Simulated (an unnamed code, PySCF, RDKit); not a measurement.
Complex: HCl (SMILES Cl) (first 2 atoms) with HCl (SMILES Cl); geometry from B3LYP-D3(BJ)/def2-TZVP, rigid monomers moved along the line of their centres of mass till Cl1···H4 is 2.86 Å.
(charge 0, multiplicity 1):
```xyz
4

Cl     0.1615     0.4701     0.0703
H     -0.6097    -0.4458    -0.3928
Cl    -0.7746    -1.1269     3.7525
H     -0.3550    -0.4815     2.7195
```

Counterpoise-corrected where a basis set is named; no monomer relaxation. RDKit's UFF carries no charges.

Frozen-core correlation.

The values were computed with the unnamed code; PySCF for the dispersion terms; RDKit for the force fields.

```tsv
level	interaction energy (meV)
UFF	-4.9
PBE-D3(BJ)/def2-TZVPPD	-89.5
r2SCAN-D4/def2-TZVPPD	-75.4
B3LYP-D4/def2-TZVPPD	-75.6
PBE0/def2-TZVPPD	-63.1
PBE0-D3(BJ)/def2-TZVPPD	-83.3
MP2/aug-cc-pV(D+d)Z	-70.8
MP2/aug-cc-pV(Q+d)Z	-79.6
SCS-MP2/aug-cc-pV(D+d)Z	(withheld)
```

Task: Fill in the missing entries.

Result: 
- SCS-MP2/aug-cc-pV(D+d)Z, interaction energy (meV): -59.7
